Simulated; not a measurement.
The input, for the program:

```yaml
crystal:
  periodic: [false, false, false]
  atoms:
    - {symbol: In, position_ang: [0.000000, 0.000000, 0.000000]}
    - {symbol: H, position_ang: [0.000000, 0.000000, 3.367000]}
basis:
  gaussian: {orbitals: def2-SVPD}
magnetization: {spin_polarized: false}
hamiltonian: {xc: {name: PBE0}}
correlation: {method: ccsdt_q_b, electrons: outside_noble_gas}
```

```sh
$ dft run in.yaml --threads 1 --pin off --events-out ev --progress --plain --max-ram 2393MiB
```

Output:

```
849 factors; integrals over basis functions are off by at most 1.9e-7 eV
mean field evaluation 1: about -5184.7255 eV, gradient 1.6e1 eV
mean field evaluation 2: about -5184.7260 eV, gradient 1.6e1 eV
mean field evaluation 4: about -5186.4142 eV, gradient 8.9e0 eV
mean field evaluation 8: about -5187.1915 eV, gradient 6.2e-1 eV
mean field evaluation 16: about -5187.1947 eV, gradient 6.3e-6 eV
mean field -5187.19468848 eV, -190.6258887950 hartree, gradient 6.3e-6 eV, S^2 0.000000; 0 other end points of the search recorded, 0 dependent functions left out; unrestricted orbitals would lower it
mean field evaluation 32: about -5162.3219 eV, gradient 3.5e-2 eV
unrestricted determinant -5162.32192718 eV, -189.7118316762 hartree, S^2 0.8467
9 core orbitals not correlated: weight in the atoms' cores, before any rotation towards them, 1.000 or more for the frozen orbitals, at most 0.000 for the correlated occupied ones
reference -5161.24026854 eV, -189.6720814544 hartree; 2, 2 occupied and 29, 29 virtual orbitals, 849 factors
second order -1.67152581 eV of doubles, -0.16049759 eV of singles
cycle   1  -2.14749906 eV  change   -3.3e-1 eV  update   1.1e-1
cycle   2  -2.36836245 eV  change   -2.2e-1 eV  update   5.9e-2
cycle   3  -2.55343482 eV  change   -1.9e-1 eV  update   4.6e-2
cycle   4  -2.57855351 eV  change   -2.5e-2 eV  update   2.3e-2
cycle   5  -2.59417292 eV  change   -1.6e-2 eV  update   9.1e-3
cycle   6  -2.59888493 eV  change   -4.7e-3 eV  update   3.7e-3
cycle   7  -2.59474243 eV  change    4.1e-3 eV  update   1.4e-3
cycle   8  -2.59588997 eV  change   -1.1e-3 eV  update   6.5e-4
cycle   9  -2.59656050 eV  change   -6.7e-4 eV  update   2.0e-4
cycle  10  -2.59629150 eV  change    2.7e-4 eV  update   7.6e-5
cycle  11  -2.59634178 eV  change   -5.0e-5 eV  update   2.5e-5
cycle  12  -2.59631456 eV  change    2.7e-5 eV  update   1.1e-5
cycle  13  -2.59631993 eV  change   -5.4e-6 eV  update   4.1e-6
cycle  14  -2.59632121 eV  change   -1.3e-6 eV  update   1.6e-6
cycle  15  -2.59632115 eV  change    5.6e-8 eV  update   7.6e-7
cycle  16  -2.59632087 eV  change    2.8e-7 eV  update   3.0e-7
perturbative correction -0.00313496 eV, -0.0001152077 hartree
Total energy: -5163.83972437 eV, -189.7676096944 hartree
```

The T1 diagnostic is 0.040.

Ran on 1 thread of Intel Xeon 6975P-C, shared host: 2 s wall, 0.12 GiB peak host memory.
